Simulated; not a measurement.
With PBE in a plane-wave PAW code, LuBrO in the tetragonal phase (P4/nmm; Lu on 2c, Br on 2c, O on 2b) relaxes to a = 3.781 Å, c = 9.487 Å. O has 4 nearest neighbours from 2.19 Å (tetrahedral). Its formation energy from the elements is -2.81 eV/atom, with no fitted shifts.

The Kohn–Sham gap is 4.30 eV (direct). The valence maximum lies at Γ and the conduction minimum at Γ. The electron mass is 0.29, 0.29, 2.9 mₑ (principal values).

Measured, for comparison: V (Å³/atom) 19.73 [room temperature; 293 K; as given in COD 2214421: Acta Crystallographica Section E 63, i156 (2007)] against 22.60. The calculation is for a static lattice.

A phase with this formula and space group has been measured at room temperature (as given in COD 2214421: Acta Crystallographica Section E 63, i156 (2007)). The cell was relaxed with PBE under the symmetry of its start; whether a distortion lowers the energy is not shown. The volume lies 15 % above the measured one (room temperature; 293 K; as given in COD 2214421: Acta Crystallographica Section E 63, i156 (2007)). A crystal of weakly bound layers computed without a dispersion correction: the cell and the soft elastic constants depend strongly on that. The references are the lowest solids computed at this level, not always the standard phases (solids in place of the gases). Scalar-relativistic: spin–orbit coupling is off unless named, which matters more the heavier the elements.

Potentials: the later of the program's two PAW sets.
